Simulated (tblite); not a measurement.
Calculated harmonic vibrations of the isolated species, GFN2-xTB (tblite), most abundant isotopes, no scaling. This tight-binding method is rough: wavenumbers can miss measured ones by several per cent, in bad cases by 10 to 20. One conformer each. Thermal functions are those of the rigid rotor and harmonic oscillator, without mixing of conformers.

Question: Order these by their heat capacity Cp at 200 K, highest first (cal/(mol K)).
A. `O=[N+]([O-])c1ccccc1`
B. `C=P1(CC)C=CCC=C1`
C. `CP(CN(C)C)CC=C`
D. `C=CC1=CP1[C@@H](C)CC`
E. `C=CC1CP(C2CC2)C1`
F. `CC1=COC(C#N)=CO1`
G. `C=CC1=C(C(C)C)P1C`

Answer: C (35.8), G (34.1), D (32.9), B (31.1), E (27.9), F (24.3), A (20.1).

```json
{"SMILES": "C=CCP(C)CN(C)C", "atoms": "25", "mass (u)": "145.10", "symmetry number": "1", "modes under 300 cm⁻¹": "11", "ZPE (kcal/mol)": "134.5", "S translation (cal/(mol K))": "38.9", "S rotation": "28.9", "S vibration": "28.8", "S": "96.5", "Cp": "35.8"}
{"SMILES": "C=CC1=C(C(C)C)P1C", "atoms": "22", "mass (u)": "140.08", "symmetry number": "1", "modes under 300 cm⁻¹": "10", "ZPE (kcal/mol)": "114.4", "S translation (cal/(mol K))": "38.8", "S rotation": "28.8", "S vibration": "27.4", "S": "94.9", "Cp": "34.1"}
{"SMILES": "C=CC1=CP1[C@@H](C)CC", "atoms": "22", "mass (u)": "140.08", "symmetry number": "1", "modes under 300 cm⁻¹": "9", "ZPE (kcal/mol)": "114.7", "S translation (cal/(mol K))": "38.8", "S rotation": "28.6", "S vibration": "24.3", "S": "91.6", "Cp": "32.9"}
{"SMILES": "C=P1(CC)C=CCC=C1", "atoms": "22", "mass (u)": "140.08", "symmetry number": "1", "modes under 300 cm⁻¹": "8", "ZPE (kcal/mol)": "113.3", "S translation (cal/(mol K))": "38.8", "S rotation": "28.1", "S vibration": "20.7", "S": "87.6", "Cp": "31.1"}
{"SMILES": "C=CC1CP(C2CC2)C1", "atoms": "22", "mass (u)": "140.08", "symmetry number": "1", "modes under 300 cm⁻¹": "7", "ZPE (kcal/mol)": "116.2", "S translation (cal/(mol K))": "38.8", "S rotation": "28.5", "S vibration": "20.6", "S": "87.8", "Cp": "27.9"}
{"SMILES": "CC1=COC(C#N)=CO1", "atoms": "14", "mass (u)": "123.03", "symmetry number": "1", "modes under 300 cm⁻¹": "5", "ZPE (kcal/mol)": "60.8", "S translation (cal/(mol K))": "38.4", "S rotation": "27.4", "S vibration": "14.3", "S": "80.0", "Cp": "24.3"}
{"SMILES": "O=[N+]([O-])c1ccccc1", "atoms": "14", "mass (u)": "123.03", "symmetry number": "2", "modes under 300 cm⁻¹": "3", "ZPE (kcal/mol)": "62.7", "S translation (cal/(mol K))": "38.4", "S rotation": "25.9", "S vibration": "9.8", "S": "74.2", "Cp": "20.1"}
```

Entropies and Cp are for 200 K and 1 bar.

Time and hardware: 3 of the runs behind this (GFN2-xTB harmonic vibrations; inputs of 14 to 25 atoms) took 0.4 to 2.4 s of wall time each, on one thread of Arm Neoverse V1 or Intel Xeon Platinum 8488C. The hosts were shared with other jobs, which can slow a run.
